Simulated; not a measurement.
# Cubic ReO₃: bulk modulus B0 by level of theory

No measured value is used here.

| level (code) | value (GPa) | cell (Å³/atom) |
|---|---|---|
| LDA | 274 | 12.91 |
| BLYP | ___ | 13.77 |
| PBE | 242 | 13.45 |
| PBE+SOC | 240 | 13.45 |
| PBEsol+SOC | ___ | 13.15 |
| revPBE | ___ | 13.60 |
| PBE-D4 | ___ | 13.30 |
| PBEsol-D3(BJ) | 263 | 13.07 |
| r²SCAN | 265 | 13.14 |
| HSE06-D3(BJ) | 288 | 12.84 |
| PBE0-D3(BJ) | 288 | 12.85 |
| Hartree–Fock | 344 | 12.53 |

**Question.** Some entries are withheld; supply them.

**Answer.** 
- BLYP, value (GPa): 225
- PBEsol+SOC, value (GPa): 258
- revPBE, value (GPa): 233
- PBE-D4, value (GPa): 249

The crystal itself was run without spin with LDA, BLYP, PBE, revPBE, PBE-D4, PBEsol-D3(BJ), r²SCAN, HSE06-D3(BJ), PBE0-D3(BJ), Hartree–Fock; a magnetic state was not tried in these runs. Density-functional levels without +SOC have no spin–orbit coupling. HSE06-D3(BJ), PBE0-D3(BJ), Hartree–Fock: the run has no spin polarisation, so it can have missed a magnetic state. Each level is taken at its own relaxed cell. Cutoffs and k meshes differ between the levels. The program's density-functional and Hartree–Fock values are scalar-relativistic unless marked +SOC, with PAW data made under PBE.
